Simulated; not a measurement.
# AlH3O: molecular dynamics, part 2 of 2

Purpose: to follow the molecule's vibrations and see whether its bonds hold. The start is relaxed first. Runs: 166 steps of 0.25 fs under a Nosé-Hoover thermostat at 700 K; 166 steps of 0.5 fs at constant energy (fourth-order Milne integrator), with velocities drawn for 300 K; 166 steps of 0.25 fs under a Nosé-Hoover thermostat at 300 K. SMILES of the start: [OH][AlH2].

RKS r2SCANh/def2-SVP. The steps go on from the part before.

## (11) Run 3

166 steps of 0.25 fs under a Nosé-Hoover thermostat at 300 K, from the relaxed start.

Contents of input.yaml:

```yaml
crystal:
  periodic: [false, false, false]
  atoms:
    - { symbol: O, position_ang: [0.642178, -0.710664, 0.748493] }
    - { symbol: Al, position_ang: [-0.167921, 0.424744, -0.224093] }
    - { symbol: H, position_ang: [0.591957, -1.665696, 0.6995] }
    - { symbol: H, position_ang: [-1.14449, -0.058895, -1.376012] }
    - { symbol: H, position_ang: [0.128277, 1.936911, 0.110612] }
basis:
  gaussian: { orbitals: def2-SVP }
hamiltonian:
  xc: r2scanh
md:
  timestep: 0.25
  n_steps: 166
  ensemble: nvt_nose_hoover
  temperature: 300.0
  initial_velocities: maxwell_boltzmann
  seed: 380803
scf:
  lower_state_search: "off"
```

Command:

```
dft run input.yaml --threads 1 --pin off --max-ram 2048MiB --backend cpu --events-out ev --progress --plain --runs-dir out
```

Log, cut to the lines that bear on the results:

```text
Warning: RAYON_NUM_THREADS=1 ignored (pool sized by the plan → 1); use --threads N
[...]
Functional definition: r2SCANh
[...]
472 factors; integrals over basis functions are off by at most 2.9e-4 eV
[...]
mean field -8687.96507296 eV, -319.2768275169 hartree, gradient 3.7e-6 eV, S^2 0.000000; 0 other end points of the search recorded, 0 dependent functions left out
[...]
reference -8687.96508237 eV, -319.2768278628 hartree; 12, 12 occupied and 35, 35 virtual orbitals, 472 factors
md step     0: t =     0.00 fs  T =   300.0 K  F+E_penalty+E_count = -8687.96507296 eV  E_kin = 0.116334 eV  conserved = -8687.84873896 eV  (12 SCF iters)
[...]
md step    21: t =     5.25 fs  T =   158.9 K  F+E_penalty+E_count = -8687.91007620 eV  E_kin = 0.061635 eV  conserved = -8687.84848787 eV  (17 SCF iters)
[...]
md step    42: t =    10.50 fs  T =    60.4 K  F+E_penalty+E_count = -8687.87158858 eV  E_kin = 0.023417 eV  conserved = -8687.84837139 eV  (11 SCF iters)
[...]
md step    63: t =    15.75 fs  T =    86.7 K  F+E_penalty+E_count = -8687.88178231 eV  E_kin = 0.033623 eV  conserved = -8687.84852578 eV  (13 SCF iters)
[...]
md step    82: t =    20.50 fs  T =   150.4 K  F+E_penalty+E_count = -8687.90625662 eV  E_kin = 0.058329 eV  conserved = -8687.84867851 eV  (17 SCF iters)
md step    83: t =    20.75 fs  T =   161.3 K  F+E_penalty+E_count = -8687.91045000 eV  E_kin = 0.062534 eV  conserved = -8687.84870093 eV  (17 SCF iters)
```

## (12) The log goes on: dynamics from the start

The log, continued, cut to the lines that bear on the results:

```text
md step    84: t =    21.00 fs  T =   166.2 K  F+E_penalty+E_count = -8687.91232970 eV  E_kin = 0.064450 eV  conserved = -8687.84870004 eV  (17 SCF iters)
[...]
md step   104: t =    26.00 fs  T =   226.2 K  F+E_penalty+E_count = -8687.93477061 eV  E_kin = 0.087714 eV  conserved = -8687.84868875 eV  (17 SCF iters)
[...]
md step   124: t =    31.00 fs  T =   151.4 K  F+E_penalty+E_count = -8687.90445764 eV  E_kin = 0.058716 eV  conserved = -8687.84844083 eV  (17 SCF iters)
[...]
md step   144: t =    36.00 fs  T =   158.4 K  F+E_penalty+E_count = -8687.90577967 eV  E_kin = 0.061431 eV  conserved = -8687.84836350 eV  (12 SCF iters)
[...]
md step   164: t =    41.00 fs  T =   189.9 K  F+E_penalty+E_count = -8687.91680785 eV  E_kin = 0.073622 eV  conserved = -8687.84853917 eV  (16 SCF iters)
[...]
md step   165: t =    41.25 fs  T =   207.8 K  F+E_penalty+E_count = -8687.92373834 eV  E_kin = 0.080572 eV  conserved = -8687.84859769 eV  (17 SCF iters)
[...]
md step   166: t =    41.50 fs  T =   223.5 K  F+E_penalty+E_count = -8687.92980933 eV  E_kin = 0.086670 eV  conserved = -8687.84865526 eV  (17 SCF iters)
Total energy: -8687.92981881 eV, -319.2755319511 hartree
Atom 0 at     0.641909    -0.713351     0.730488 Å, force    -0.011324    -0.784901     0.308903 eV/Å
Atom 1 at    -0.172402     0.424754    -0.221301 Å, force     0.101561    -0.136134    -0.086697 eV/Å
Atom 2 at     0.660722    -1.663589     0.931366 Å, force    -0.084455     0.903741    -0.343688 eV/Å
Atom 3 at    -1.126960    -0.005181    -1.423430 Å, force     0.035158     0.005292     0.132552 eV/Å
Atom 4 at     0.166216     1.923488     0.137216 Å, force    -0.040939     0.012003    -0.011070 eV/Å
Dipole moment:    -0.073656    -0.292990     0.022448 e Å
Checks for a lower state left out: stability, starts, cluster_reference, orbital_swaps, neighbouring_geometries, increment
```

Wall time 4.3 min (1 thread of Arm Neoverse N1, shared host); peak memory 0.092 GiB.

## (13) Frames and traces

One step in 12; energies are changes from step 0:

| time (fs) | T (K) | potential energy change (meV/atom) | conserved energy change (meV/atom) |
| --- | --- | --- | --- |
| 0.0 | 300 | 0.0 | 0.00 |
| 3.0 | 221 | 6.2 | 0.03 |
| 6.0 | 125 | 13.6 | 0.06 |
| 9.0 | 177 | 9.6 | 0.01 |
| 12.0 | 110 | 14.8 | 0.01 |
| 15.0 | 39 | 20.4 | 0.06 |
| 18.0 | 109 | 15.0 | 0.03 |
| 21.0 | 166 | 10.5 | 0.01 |
| 24.0 | 149 | 12.0 | 0.05 |
| 27.0 | 157 | 11.6 | 0.06 |
| 30.0 | 209 | 7.6 | 0.02 |
| 33.0 | 227 | 6.3 | 0.03 |
| 36.0 | 158 | 11.9 | 0.08 |
| 39.0 | 171 | 11.0 | 0.05 |
| 41.5 | 224 | 7.1 | 0.02 |

time (fs), T (K) and a bar:
```
      0.0        300 ##############################
      1.8        198 ###################
      3.5        239 #######################
      5.5        143 #############
      7.2        165 ###############
      9.0        177 ################
     10.8         59 ###
     12.8        108 #########
     14.5         30 
     16.2        125 ###########
     18.0        109 #########
     19.8         97 #######
     21.8        149 #############
     23.5        117 ##########
     25.2        236 #######################
     27.0        157 ##############
     28.8        205 ###################
     30.8        164 ###############
     32.5        186 #################
     34.2        259 #########################
     36.0        158 ##############
     38.0        230 ######################
     39.8        139 ############
     41.5        224 ######################
```

## (14) Positions and forces

Positions (Å) and forces (eV/Å):

```xyz
5
time_fs=5.2 T=159 dE=0.0550
O     0.644   -0.714    0.763   -0.203   -1.410   -0.601
Al   -0.167    0.431   -0.228   -0.154   -0.807   -0.015
H     0.568   -1.680    0.548    0.135    1.527    0.448
H    -1.169   -0.131   -1.346    0.149    0.159    0.100
H     0.123    1.908    0.099    0.074    0.531    0.067
5
time_fs=10.5 T=60 dE=0.0935
O     0.644   -0.721    0.770   -0.032    2.248    0.108
Al   -0.167    0.431   -0.231    0.291    0.173    0.613
H     0.560   -1.592    0.465   -0.100   -2.107   -0.407
H    -1.162   -0.168   -1.298   -0.043    0.089   -0.161
H     0.130    1.978    0.097   -0.117   -0.404   -0.153
5
time_fs=15.5 T=68 dE=0.0907
O     0.642   -0.718    0.772   -0.208   -1.277   -1.017
Al   -0.165    0.431   -0.229    0.144    0.085    0.447
H     0.560   -1.640    0.407    0.183    1.356    0.838
H    -1.162   -0.179   -1.287   -0.061    0.080   -0.191
H     0.114    1.974    0.065   -0.059   -0.243   -0.078
5
time_fs=20.8 T=161 dE=0.0546
O     0.637   -0.717    0.763    0.056    0.364   -0.166
Al   -0.162    0.431   -0.223   -0.357   -0.714   -0.192
H     0.586   -1.621    0.458    0.020   -0.368    0.141
H    -1.171   -0.168   -1.315    0.147    0.149    0.069
H     0.086    1.929    0.015    0.134    0.570    0.148
5
time_fs=26.0 T=226 dE=0.0303
O     0.634   -0.715    0.752    0.206    0.722    0.213
Al   -0.162    0.427   -0.218   -0.239    0.313   -0.269
H     0.616   -1.639    0.554   -0.021   -0.796   -0.036
H    -1.149   -0.122   -1.335    0.011    0.023   -0.014
H     0.085    1.987   -0.003    0.042   -0.262    0.105
5
time_fs=31.0 T=151 dE=0.0606
O     0.633   -0.711    0.742    0.314   -1.884    0.208
Al   -0.164    0.424   -0.216   -0.102    0.634   -0.276
H     0.644   -1.702    0.679   -0.083    1.802    0.092
H    -1.126   -0.071   -1.357   -0.144   -0.086   -0.131
H     0.097    1.998    0.007    0.015   -0.466    0.108
5
time_fs=36.2 T=165 dE=0.0566
O     0.637   -0.715    0.735    0.005    2.114   -0.028
Al   -0.167    0.426   -0.217   -0.188   -0.514   -0.423
H     0.658   -1.634    0.813    0.007   -2.040    0.111
H    -1.129   -0.036   -1.404    0.042   -0.016    0.135
H     0.117    1.920    0.049    0.134    0.457    0.206
5
time_fs=41.5 T=224 dE=0.0353
O     0.642   -0.713    0.731   -0.011   -0.785    0.309
Al   -0.172    0.425   -0.221    0.102   -0.136   -0.087
H     0.661   -1.664    0.931   -0.085    0.904   -0.344
H    -1.127   -0.005   -1.423    0.035    0.005    0.133
H     0.166    1.923    0.137   -0.041    0.012   -0.011
```

On run 3: Against a set 300 K the second half averages 184 K with a spread of 40 K; 10 meV/atom has gone into potential energy, and a thermostat that acts over some 100 fs has not made it up in 42 fs. The conserved energy strays from its start by at most 0.08 meV/atom, 0.6 % of the mean kinetic energy, which is good for a step of 0.25 fs. The bonds all hold.

## (15) Outcome

This closing draws on all 2 parts.

| quantity | value |
| --- | --- |
| relaxation of the start | 9 moves, 0.693 eV lower |
| run 1: length | 166 steps of 0.25 fs |
| run 1: temperature, first and last step | 700 and 1600 K |
| run 1: temperature, second half | mean 626 K, from 124 to 1600 K |
| run 1: potential energy, second half | +45 meV/atom from this run's first step |
| run 1: largest change of the conserved energy | 0.14 meV/atom |
| run 1: bonds formed or broken | 0 |
| run 2: length | 166 steps of 0.5 fs |
| run 2: temperature, first and last step | 300 and 240 K |
| run 2: temperature, second half | mean 149 K, from 70 to 263 K |
| run 2: potential energy, second half | +12 meV/atom from this run's first step |
| run 2: largest change of the total energy | 0.05 meV/atom |
| run 2: bonds formed or broken | 0 |
| run 3: length | 166 steps of 0.25 fs |
| run 3: temperature, first and last step | 300 and 224 K |
| run 3: temperature, second half | mean 184 K, from 106 to 267 K |
| run 3: potential energy, second half | +10 meV/atom from this run's first step |
| run 3: largest change of the conserved energy | 0.08 meV/atom |
| run 3: bonds formed or broken | 0 |

What this shows: Mean temperatures of the second halves: 626 K, 149 K, 184 K. No bond formed or broke in any run. A run of 42 fs with 5 atoms shows the motion but fixes no equilibrium value. The nuclei move classically, without zero-point motion, which matters most for hydrogen.
